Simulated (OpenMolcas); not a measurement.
# doublet BH2F+: levels of theory compared

Aim: a comparison of 6 runs (UHF/STO-3G, UHF/cc-pVTZ, U-revPBE/cc-pVTZ, UBLYP/cc-pVTZ, UM06-2X/cc-pVTZ, UTPSS/cc-pVTZ) of doublet BH2F+. 

The calculation is run with OpenMolcas 26.06.

## Step 1: The structure to begin with

The species is BH2F+ (4 atoms), meant as a doublet with charge +1. As SMILES of the parent species, `BF`. The shape is that of a PBE0-D4/def2-TZVP optimisation. That shape belongs to the parent species and isn't relaxed for this state.

Bond lengths: B1–F2 1.317 Å, B1–H3 1.197 Å, B1–H4 1.198 Å. Angles: F2–B1–H3 117.8°, F2–B1–H4 117.8°, H3–B1–H4 124.4°.

## Step 2: A single-point energy at UHF/STO-3G (run 1)

Contents of coord.xyz:

```xyz
4

B     -0.027300    -0.004000    -0.030800
F      1.061200    -0.296700     0.649900
H     -1.012500    -0.649100     0.186200
H      0.034200     0.889600    -0.825600
```

Contents of calc.inp:

```
>>> EXPORT MOLCAS_PRINT=2

&GATEWAY
  BasLib = $CurrDir
  Coord = coord.xyz
  Basis = STO-3G
  Group = NoSym

&SEWARD

&SCF
  UHF
  Charge = 1
  Spin = 2
  Thresholds = 1e-10 1e-07 1e-07 1e-05
  PrOrbitals = 1 1
```

The basis set STO-3G is read from a file made from the Basis Set Exchange's data (not shown).

The run is started by

```console
$ export MOLCAS_MEM=1860
$ pymolcas calc.inp > calc.log
```

What it wrote:

```text
--- Start Module: gateway ---
[...]
--- Stop Module: gateway /rc=_RC_ALL_IS_WELL_ ---
--- Start Module: seward ---
[...]
      Basis functions           12
--- Stop Module: seward /rc=_RC_ALL_IS_WELL_ ---
[...]
--- Start Module: scf ---
[...]
       Convergence after  22 Iterations
[...]
::    Total SCF energy                               -123.2372474484
[...]
      Total spin, S                                     0.5055905581
[...]
      Total electronic charge=   15.000000
      Total            charge=    1.000000
[...]
      Dipole Moment (debye):
      Origin of the operator (angstrom)=    0.5894   -0.1698    0.3549
                   X= -1.1811E+00               Y=  3.1768E-01               Z= -7.3867E-01           Total=  1.4289E+00
      Center of Charge (angstrom)
[...]
--- Stop Module: scf /rc=_RC_ALL_IS_WELL_ ---
[...]
```

Wall time 2.8 s (1 thread of AMD EPYC 7R43 (Zen 3), shared host); peak memory 0.37 GiB.

## Step 3: The energy at UHF/cc-pVTZ (run 2)

coord.xyz is that of step 2.

Contents of job.input:

```
>>> EXPORT MOLCAS_PRINT=2

&gateway
 baslib
 $CurrDir
 coord
 coord.xyz
 basis
 cc-pVTZ
 group
 NoSym

&seward

&scf
 uhf
 charge
 1
 spin
 2
 thresholds
 1e-10 1e-07 1e-07 1e-05
 prorbitals
 1 2
```

The basis set cc-pVTZ is read from a file made from the Basis Set Exchange's data (not shown).

The run is started by

```console
$ export MOLCAS_MEM=1860
$ pymolcas job.input > job.log
```

What it wrote:

```text
--- Start Module: gateway ---
[...]
--- Stop Module: gateway /rc=_RC_ALL_IS_WELL_ ---
--- Start Module: seward ---
[...]
      Basis functions           88
--- Stop Module: seward /rc=_RC_ALL_IS_WELL_ ---
[...]
--- Start Module: scf ---
[...]
       Convergence after  20 Iterations
[...]
::    Total SCF energy                               -124.9212032671
[...]
      Total spin, S                                     0.5156475977
[...]
      Total electronic charge=   15.000000
      Total            charge=    1.000000
[...]
      Dipole Moment (debye):
      Origin of the operator (angstrom)=    0.5894   -0.1698    0.3549
                   X= -4.2329E+00               Y=  1.1389E+00               Z= -2.6477E+00           Total=  5.1210E+00
      Center of Charge (angstrom)
[...]
--- Stop Module: scf /rc=_RC_ALL_IS_WELL_ ---
[...]
```

Wall time 14 s (1 thread of AMD EPYC 7R43 (Zen 3), shared host); peak memory 0.48 GiB.

## Step 4: The energy at U-revPBE/cc-pVTZ (run 3)

Contents of mol.input:

```
* BFH2 Kohn-Sham DFT
>>> EXPORT MOLCAS_PRINT=2
&GATEWAY
BasLib
$CurrDir
BasisSet
B.cc-pVTZ....
B1 -0.027300 -0.004000 -0.030800 angstrom
End of Basis
BasisSet
F.cc-pVTZ....
F2 1.061200 -0.296700 0.649900 angstrom
End of Basis
BasisSet
H.cc-pVTZ....
H3 -1.012500 -0.649100 0.186200 angstrom
H4 0.034200 0.889600 -0.825600 angstrom
End of Basis
&SEWARD
GridInput
Grid=UltraFine
End of Grid
&SCF
UHF
Charge
1
Spin
2
KSDFT
revPBE
Thresholds
1e-10 1e-07 1e-07 1e-05
PrOrbitals
0
```

The basis set cc-pVTZ is read from a file made from the Basis Set Exchange's data (not shown).

The run is started by

```console
$ export MOLCAS_MEM=1860
$ pymolcas mol.input > mol.log
```

What it wrote:

```text
--- Start Module: gateway ---
[...]
--- Stop Module: gateway /rc=_RC_ALL_IS_WELL_ ---
--- Start Module: seward ---
[...]
      Basis functions           88
--- Stop Module: seward /rc=_RC_ALL_IS_WELL_ ---
[...]
--- Start Module: scf ---
[...]
       Convergence after  19 Iterations
[...]
::    Total KS-DFT energy                            -125.4846543886
[...]
      Total spin, S                                     0.5017540691
[...]
      Total electronic charge=   15.000000
      Total            charge=    1.000000
[...]
      Dipole Moment (debye):
      Origin of the operator (angstrom)=    0.5894   -0.1698    0.3549
                   X= -3.3028E+00               Y=  8.8838E-01               Z= -2.0657E+00           Total=  3.9956E+00
      Center of Charge (angstrom)
[...]
--- Stop Module: scf /rc=_RC_ALL_IS_WELL_ ---
[...]
```

Run time: 50 s. Hardware: 1 thread of AMD EPYC 7R43 (Zen 3), shared host; peak memory 0.48 GiB.

Runs 4 to 5 aren't shown in full; the table further down has their settings and results.

## Step 5: A single-point energy at UTPSS/cc-pVTZ (run 6)

coord.xyz is that of step 3.

Contents of test.inp:

```
* BFH2 Kohn-Sham DFT

&gateway
  baslib
  $CurrDir
  coord
  coord.xyz
  basis
  cc-pVTZ
  group
  NoSym

&seward
  gridinput
  Grid=UltraFine
  End of Grid

&scf
  uhf
  charge
  1
  spin
  2
  ksdft
  2
  1.0 MGGA_X_TPSS
  1.0 MGGA_C_TPSS
  thresholds
  1e-10 1e-07 1e-07 1e-05
  prorbitals
  1 2
```

The basis set cc-pVTZ is read from a file made from the Basis Set Exchange's data (not shown).

The run is started by

```console
$ export MOLCAS_MEM=1860
$ pymolcas test.inp > test.log
```

What it wrote:

```text
--- Start Module: gateway ---
[...]
--- Stop Module: gateway /rc=_RC_ALL_IS_WELL_ ---
--- Start Module: seward ---
[...]
      Basis functions           88
--- Stop Module: seward /rc=_RC_ALL_IS_WELL_ ---
[...]
--- Start Module: scf ---
[...]
       Convergence after  17 Iterations
[...]
::    Total KS-DFT energy                            -125.5420378040
[...]
      Total spin, S                                     0.5031430784
[...]
      Total electronic charge=   15.000000
      Total            charge=    1.000000
[...]
      Dipole Moment (debye):
      Origin of the operator (angstrom)=    0.5894   -0.1698    0.3549
                   X= -3.3507E+00               Y=  9.0129E-01               Z= -2.0956E+00           Total=  4.0536E+00
      Center of Charge (angstrom)
[...]
--- Stop Module: scf /rc=_RC_ALL_IS_WELL_ ---
[...]
```

Run time: 50 s. Hardware: 1 thread of AMD EPYC 7R43 (Zen 3), shared host; peak memory 0.48 GiB.

## Step 6: Overview of the runs

```
run             level  integration grid  energy (Eh)  HOMO energy (eV)  LUMO energy (eV)   ⟨S²⟩  wall time
  1        UHF/STO-3G                 –  -123.237247            -22.25             -8.15  0.761      2.8 s
  2       UHF/cc-pVTZ                 –  -124.921203            -24.70            -11.41  0.782       14 s
  3  U-revPBE/cc-pVTZ         UltraFine  -125.484654            -17.97            -16.42  0.754       50 s
  4     UBLYP/cc-pVTZ         UltraFine  -125.508721            -17.97            -16.40  0.754       45 s
  5   UM06-2X/cc-pVTZ         UltraFine  -125.463950            -21.39            -14.58  0.759       56 s
  6     UTPSS/cc-pVTZ         UltraFine  -125.542038            -18.38            -16.37  0.756       50 s
```

## Step 7: Outcome

| quantity | value |
| --- | --- |
| run 6: total energy | -125.54204 Eh |
| run 6: HOMO energy (highest over α and β) | -18.38 eV |
| run 6: LUMO energy (lowest over α and β) | -16.37 eV |
| run 6: ⟨S²⟩ | 0.756 |

What this shows: Totals of different functionals can't be ranked against each other. In run 1 the basis is minimal, so the values are rough. All runs together took 3.6 min, the longest 56 s.
